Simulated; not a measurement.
Geometry (Å), basis def2-QZVPP:
```xyz
4

Si     0.08513     0.08333     0.08369
H     -0.93941    -0.90765     0.67752
H     -0.91389     0.68124    -0.93063
H      0.66154    -0.94025    -0.91850
```

Output of a run of the program:

```
Functional definition: PBE0
integrals: 0.04 GiB planned
571 factors; their error is unknown
mean field: 0.48 GiB planned
mean field evaluation 1: about -7922.8490 eV, gradient 6.5e0 eV
mean field evaluation 2: about -7922.9431 eV, gradient 3.3e0 eV
mean field evaluation 4: about -7922.9720 eV, gradient 1.0e-1 eV
mean field evaluation 8: about -7922.9768 eV, gradient 1.3e-2 eV
mean field -7922.97684808 eV, -291.1640287802 hartree, gradient 2.8e-5 eV, S^2 0.000000; 0 other end points of the search recorded, 0 dependent functions left out
reference -7922.97687414 eV, -291.1640297379 hartree; 9, 9 occupied and 151, 151 virtual orbitals, 571 factors
Total energy: -7922.97687414 eV, -291.1640297379 hartree
```

Problem. Write an input that produces this run.

Solution. Several could match; the one computed here: 
```yaml
crystal:
  periodic: [false, false, false]
  atoms:
    - {symbol: Si, position_ang: [0.08512521, 0.08333339, 0.08368655]}
    - {symbol: H, position_ang: [-0.93940997, -0.90765273, 0.67751647]}
    - {symbol: H, position_ang: [-0.91388705, 0.68123940, -0.93063229]}
    - {symbol: H, position_ang: [0.66154409, -0.94025419, -0.91849584]}
basis:
  gaussian:
    orbitals: def2-QZVPP.json
hamiltonian:
  xc: {name: PBE0}
total_charge: -1
``` A basis named .json is the Basis Set Exchange file of that set.

Keys are those of the program.
